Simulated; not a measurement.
Input file for the program: R-wB97X-V/def2-TZVPPD on CH4 (SMILES C) with ghost functions, monomers drawn apart or pushed together. Files ending in .json are basis or fitting sets from the Basis Set Exchange.

Input:
```yaml
crystal:
  periodic: [false, false, false]
  atoms:
    - {symbol: C, position_ang: [0.00177899, -0.09046503, 0.20816642]}
    - {symbol: H, position_ang: [0.38483717, -0.03687533, -0.80989607]}
    - {symbol: H, position_ang: [-0.33411219, -1.10567794, 0.41539288]}
    - {symbol: H, position_ang: [0.79038180, 0.18139651, 0.90802214]}
    - {symbol: H, position_ang: [-0.83479929, 0.59879233, 0.31607937]}
basis:
  gaussian:
    orbitals: def2-TZVPPD.json
    ghost_atoms:
      - {symbol: Si, position_ang: [-0.92703308, -0.04246856, 3.52168694]}
      - {symbol: Cl, position_ang: [1.09030288, 0.39160885, 3.64548351]}
      - {symbol: H, position_ang: [-1.58724172, 1.01642609, 2.73537420]}
      - {symbol: H, position_ang: [-1.47406665, -0.08379540, 4.89203757]}
      - {symbol: H, position_ang: [-1.08565951, -1.35291163, 2.86388342]}
hamiltonian:
  xc: {name: wB97X-V}
scf: {lower_state_search: off}
```

Program output:

```
Functional definition: wB97X-V
[...]
these checks for a lower state are left out or cut short: stability, starts, cluster_reference, orbital_swaps, neighbouring_geometries, increment
integrals: 0.25 GiB planned
1191 factors; their error is unknown
integrals: 0.29 GiB planned
340 factors; integrals over basis functions are off by at most 3.9e-5 eV
mean field: 1.62 GiB planned
mean field evaluation 1: about -1100.5148 eV, gradient 3.1e1 eV
mean field evaluation 2: about -1101.6155 eV, gradient 2.0e1 eV
mean field evaluation 4: about -1102.5206 eV, gradient 1.2e-1 eV
mean field evaluation 8: about -1102.5119 eV, gradient 4.1e-2 eV
mean field -1102.51187416 eV, -40.5165640661 hartree, gradient 1.7e-6 eV, S^2 0.000000; 0 other end points of the search recorded, 0 dependent functions left out
reference -1102.51187263 eV, -40.5165640098 hartree; 5, 5 occupied and 250, 250 virtual orbitals, 1191 factors
Total energy: -1102.51187263 eV, -40.5165640098 hartree
Checks for a lower state left out: stability, starts, cluster_reference, orbital_swaps, neighbouring_geometries, increment
```

The calculation finished and met its thresholds.

Cost: very roughly 8 core-seconds.
